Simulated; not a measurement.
Reaction: C2H2F (SMILES C=[C]F, doublet) → C2H2F (SMILES [H]/[C]=C\F, doublet)
Each species at its own B3LYP-D3(BJ)/def2-TZVP minimum.

Property: isomerisation energy (enthalpy at 298 K, B3LYP-D3(BJ) rigid-rotor harmonic-oscillator terms), in kJ/mol. UHF or UKS for unpaired electrons; spin-orbit terms are left out. CBS(X,Y): correlation extrapolated as X^-3, Hartree-Fock from the larger set (Q,5: extrapolated as (X+1)exp(-9√X)). A bracket is a step between two methods taken in the basis named. Functionals run without relativity, which enters their misses. Double hybrids freeze cores in their MP2 part. '+ core + X2C': CCSD(T) terms for core correlation (cc-pwCVTZ) and scalar relativity (cc-pVTZ-DK). The UHF reference of C2H2F (C=[C]F, doublet) is spin-contaminated (<S^2> up to 0.18 over the pure value in the sets run). The UHF reference of C2H2F ([H]/[C]=C\F, doublet) is spin-contaminated (<S^2> up to 0.18 over the pure value in the sets run).

CCSD(T)/CBS(cc-pVQZ,cc-pV5Z) + [CCSDT(Q) - CCSD(T)]/cc-pVDZ + core + X2C gives 11.6 kJ/mol.

Question: What does PBE/def2-TZVPD give here, and how do the other levels compare?

Answer: PBE gives 16.5 kJ/mol, 4.9 kJ/mol above it. Differences of the others: B3LYP/def2-TZVPD 0.9; PBE0/def2-TZVPD 3.2; wB97M-V/def2-TZVPD -0.9; B2PLYP/def2-TZVPD 0.8; CCSD(T)/CBS(cc-pVQZ,cc-pV5Z) + core + X2C -0.2 kJ/mol. Nearer than PBE: B3LYP/def2-TZVPD, PBE0/def2-TZVPD, wB97M-V/def2-TZVPD, B2PLYP/def2-TZVPD, CCSD(T)/CBS(cc-pVQZ,cc-pV5Z) + core + X2C.
